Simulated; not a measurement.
C3H3 (SMILES [C-]1=CC1), charge -1, singlet, geometry from GFN2-xTB (a gas-phase anion, which may not be bound at this level). Base run: HF/aug-cc-pVDZ.

The input:
Input:
```yaml
crystal:
  periodic: [false, false, false]
  atoms:
    - {symbol: C, position_ang: [0.01518375, -0.05215635, 0.80692694]}
    - {symbol: C, position_ang: [0.00358775, -0.76678282, -0.60757516]}
    - {symbol: C, position_ang: [-0.01975703, 0.56152495, -0.52766124]}
    - {symbol: H, position_ang: [0.93576145, -0.00004142, 1.42844009]}
    - {symbol: H, position_ang: [-0.88424711, -0.03395622, 1.46049464]}
    - {symbol: H, position_ang: [-0.04560120, 1.57848298, -0.91907802]}
basis:
  gaussian:
    orbitals: aug-cc-pVDZ
hamiltonian:
  xc: hf
total_charge: -1
```

The base run was repeated with changes; each row names its change, and settings that it needs were set with it.

| change | ΔE vs base (kcal/mol) | <S^2> |
|---|---|---|
| base | 0.000 | 0.000 |
| charge = -1; multiplicity = 5 | 100.6 | 6.025 |
| charge = -1; multiplicity = 3; reference = restricted open-shell | 44.80 | 2.000 |
| charge = -1; multiplicity = 3 | 37.16 | 2.263 |
| charge = 1; multiplicity = 1 | 252.6 | 0.000 |
| reference = unrestricted | 0.000 | 0.000 |
| charge = 0; multiplicity = 4 | 77.5 | 3.775 |
| charge = 0; multiplicity = 4; reference = restricted open-shell | 82.9 | 3.750 |
| charge = 0; multiplicity = 2; reference = restricted open-shell | 22.44 | 0.750 |
| charge = -2; multiplicity = 2 | 92.2 | 0.750 |
| charge = 0; multiplicity = 2 | 14.71 | 1.031 |

All states are at the same geometry, so the differences are vertical. Another spin state of an ion may lie lower. Anions depend strongly on diffuse functions, and one that lies above the neutral species isn't bound at this level. A row whose <S^2> is well above S(S+1) is a mixture of spin states.
